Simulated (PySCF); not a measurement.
Molecule: `[SiH3][SiH2]Cl`, ClH$_{5}$Si$_{2}$.

Atoms are numbered as in `[SiH3:1][SiH2:2][Cl:3]`. Each H is labelled by its parent atom.

Spin–spin couplings on one PBE0-D3(BJ)/def2-SVP geometry, PySCF, gas phase, non-relativistic, equivalent pairs averaged; isotopes 29Si, 1H; basis pcJ-1.

How do the couplings (Hz) change with the functional? Times are CPU seconds on shared hosts with different chips, so compare them loosely.

Answers


```
functional  functions  1J(Si2,H(Si2))  1J(Si1,H(Si1))  1J(Si1,Si2)  2J(Si1,H(Si2))  2J(H(Si1),H(Si1))  2J(Si2,H(Si1))  2J(H(Si2),H(Si2))  core-s
        HF        143          -277.0          -256.6        170.7           -13.2               -7.3            -4.5                3.4      12
       LDA        143          -196.0          -174.9         48.6           -12.6               -0.3            -7.3                7.3     6.6
       PBE        143          -213.3          -193.3         61.8           -13.4               -2.2            -7.0                6.9      13
       KT2        143          -245.0          -222.7         65.1           -14.5               -3.6            -6.6                9.0      13
     B3LYP        143          -236.9          -216.0         85.7           -16.4                1.2           -10.4               10.2      16
      PBE0        143          -222.6          -202.1         81.5           -12.8               -2.9            -6.5                6.0      17
     B97-2        143          -232.3          -213.3         98.7           -13.9               -0.8            -8.3                6.7      17
 BHandHLYP        143          -251.2          -229.6        109.2           -16.3                1.3           -10.6               10.3      20
 CAM-B3LYP        143          -233.5          -211.7         91.8           -15.7                1.8           -10.3               10.4      22
```
